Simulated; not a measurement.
Compare A (`C#CC(C)N`) with its isomer B (`CC1=C(N)C1`).

Isolated molecules relaxed with PBE0-D4/def2-TZVP; ΔE leaves out vibrations. CCSD(T)/CBS adds triple-zeta CCSD(T) − MP2 to the extrapolated MP2 energy (def2 sets, frozen cores). DFT in def2-TZVPP. B3LYP here is the variant with VWN-RPA as its local correlation; programs differ in this. One conformer a species, not always the lowest.

(1) Which is lower in electronic energy at CCSD(T)/CBS, and by how much? (Best estimate.)

(2) Give E(B) − E(A) in kcal/mol with CCSD(T)/def2-SVP, B2PLYP, r2SCAN-D4, B3LYP, CCSD(T)/def2-TZVPP, LDA (SPW92), ωB97M-V. (Best estimate.)

(3) Does the order hold for the free energy at 298.15 K (harmonic terms from PBE0-D4)? (An estimate is asked.)

Largest T1 diagnostic: 0.011.

Answers

(1) The program gave: A, by 12.0 kcal/mol.

(2) The program gave: CCSD(T)/def2-SVP 8.7, B2PLYP 9.9, r2SCAN-D4 4.8, B3LYP 7.6, CCSD(T)/def2-TZVPP 12.0, LDA (SPW92) -1.7, ωB97M-V 8.6. The order is the other way round with LDA (SPW92).

(3) The program gave: Yes: G(B) − G(A) = +11.9 kcal/mol, for one conformer each.

In def2-TZVPP, CCSD(T) changes the Hartree–Fock value by −1.6 kcal/mol (the triples alone add −0.1 kcal/mol) and MP2 changes it by −2.8 kcal/mol. From BLYP to BHLYP (50 % exact exchange), in def2-TZVPP and without D4, E(B) − E(A) moves by +0.9 kcal/mol.

Wall times of runs on species here (12 atoms): PBE0-D4/def2-TZVPP single point (2 runs), 1.9 to 2.6 s each; CCSD(T)/def2-SVP single point (2 runs), 4.2 to 5.5 s each; PBE0-D4/def2-TZVP relaxation (2 runs), 17 to 20 s each; CCSD(T)/def2-TZVPP single point (2 runs), 2 to 2.6 min each. They ran on 4 threads of Arm Neoverse V1 or Arm Neoverse V2. The hosts were shared, and the program was a development build.
